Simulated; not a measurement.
A run for the program: R-B3LYP/def2-TZVPPD on NH3 (SMILES N). Files ending in .json are basis or fitting sets from the Basis Set Exchange.

Input:
```yaml
crystal:
  periodic: [false, false, false]
  atoms:
    - {symbol: N, position_ang: [-0.08577384, -0.02006318, -0.20176245]}
    - {symbol: H, position_ang: [-0.22693155, 0.47508304, -1.07475436]}
    - {symbol: H, position_ang: [0.39150816, 0.61087367, 0.43176424]}
    - {symbol: H, position_ang: [0.54494491, -0.79115092, -0.38903838]}
basis:
  gaussian:
    orbitals: def2-TZVPPD.json
hamiltonian:
  xc: {name: B3LYP}
scf: {lower_state_search: off}
```

The head of its log:

```
WARN dft: RAYON_NUM_THREADS=1 ignored (pool sized by the plan → 1); use --threads N
Functional definition: B3LYP
these checks for a lower state are left out or cut short: stability, starts, cluster_reference, orbital_swaps, neighbouring_geometries, increment
integrals: 0.01 GiB planned
356 factors; their error is unknown
mean field: 0.15 GiB planned
mean field evaluation 1: about -1533.4463 eV, gradient 5.9e1 eV
mean field evaluation 2: about -1522.6206 eV, gradient 8.7e1 eV
```

### Question
What total energy does the run end on?

### Answer
-56.5903 hartree.
